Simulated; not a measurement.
`[SiH3]O[SiH3]` + `BS` → `BS[SiH3]` + `O[SiH3]` at 400 K and 1 bar (ligand exchange at the Si–O bond).

Computed with an electronic-structure code on PBE0-D4/def2-TZVP structures; ΔE is electronic, products minus reactants. CCSD(T)/CBS adds triple-zeta CCSD(T) − MP2 to the extrapolated MP2 energy (def2 sets, frozen cores). This one scheme is used for every species.

```tsv
species	CCSD(T)/CBS energy (Eh)	H − E (kJ/mol)	S (J/(mol·K))
`[SiH3]O[SiH3]`	-657.01000	172.0	360.5
`BS`	-424.38198	95.9	260.4
`BS[SiH3]`	-714.68055	151.5	334.3
`O[SiH3]`	-366.69042	120.0	276.4
```

H − E and S are ideal-gas, rigid-rotor, harmonic terms from PBE0-D4/def2-TZVP. 1 Eh = 2625.50 kJ/mol, R = 8.31446 J/(mol·K).

**Question.** By hand: ΔE, ΔH, ΔS and ΔG.

**Answer.** ΔE = (-714.68055) + (-366.69042) − (-657.01000) − (-424.38198) = 0.02101 Eh = 55.2 kJ/mol. Δ(H − E) = 151.5 + 120.0 − 172.0 − 95.9 = 3.6, so ΔH = 58.8 kJ/mol. ΔS = 334.3 + 276.4 − 360.5 − 260.4 = -10.2 J/(mol·K). ΔG = 58.8 − 400 × (-10.2)/1000 = 62.9 kJ/mol.

**Question.** By hand: the equilibrium constant, and the temperature at which ΔG would vanish if ΔH and ΔS stayed fixed.

**Answer.** log₁₀ K = −ΔG/(RT ln 10) = -8.2. ΔH and −TΔS have one sign here, so there is no such temperature.

The number of gas molecules stays the same, so ΔS is small and ΔH decides. A doubt of 5 kJ/mol in ΔE shifts log₁₀ K by 0.7 here. Modes under 60 cm⁻¹, often nearly free rotors, make the harmonic entropy too high. These are equilibria of isolated gas molecules and say nothing of rates. Largest T1 diagnostic: 0.015 (customary marks: 0.02 for closed shells, 0.045 for open ones).

Wall-clock times of runs on species here (5 to 9 atoms): PBE0-D4/def2-TZVP relaxation (4 runs), 4.1 to 27 s each; PBE0-D4/def2-TZVP vibrational analysis (4 runs), 8 to 72 s each. They ran on 2 to 4 threads of various AMD EPYC and Arm Neoverse processors (where recorded). Some hosts were shared, and the program was a development build.
